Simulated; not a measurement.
Geometry (Å), basis STO-3G:
```xyz
8

O      0.00797     0.03127     1.17114
C      0.01595     1.23699     0.39862
C     -0.00912    -1.05943     0.35440
C      0.00238     0.77005    -0.90890
C     -0.01335    -0.66592    -0.94516
H     -0.01658    -2.03381     0.82241
H      0.00367     1.41507    -1.77895
H     -0.02604    -1.32163    -1.80631
```

Output of a run of the program:

```
Functional definition: PBE0
integrals: 0.01 GiB planned
400 factors; integrals over basis functions are off by at most 4.6e-5 eV
mean field: 0.10 GiB planned
mean field evaluation 1: about -6149.2349 eV, gradient 3.0e1 eV
mean field evaluation 2: about -6145.2770 eV, gradient 4.5e1 eV
mean field evaluation 4: about -6152.1491 eV, gradient 3.2e0 eV
mean field evaluation 8: about -6152.1348 eV, gradient 3.0e-2 eV
mean field evaluation 16: about -6152.1348 eV, gradient 5.2e-6 eV
mean field -6152.13481483 eV, -226.0867843782 hartree, gradient 5.2e-6 eV, S^2 0.000000; 0 other end points of the search recorded, 0 dependent functions left out
reference -6152.13482745 eV, -226.0867848421 hartree; 18, 18 occupied and 10, 10 virtual orbitals, 400 factors
Total energy: -6152.13482745 eV, -226.0867848421 hartree
```

Q: Write an input that produces this run.

A: One answer among several that fit: 
Input:
```yaml
crystal:
  periodic: [false, false, false]
  atoms:
    - {symbol: O, position_ang: [0.00797430, 0.03127390, 1.17113953]}
    - {symbol: C, position_ang: [0.01594649, 1.23699325, 0.39861600]}
    - {symbol: C, position_ang: [-0.00912020, -1.05942675, 0.35440347]}
    - {symbol: C, position_ang: [0.00238201, 0.77005062, -0.90890318]}
    - {symbol: C, position_ang: [-0.01334858, -0.66592199, -0.94516083]}
    - {symbol: H, position_ang: [-0.01658194, -2.03380540, 0.82240935]}
    - {symbol: H, position_ang: [0.00366830, 1.41506903, -1.77894846]}
    - {symbol: H, position_ang: [-0.02603907, -1.32162564, -1.80630991]}
basis:
  gaussian:
    orbitals: STO-3G
hamiltonian:
  xc: {name: PBE0}
total_charge: -1
```
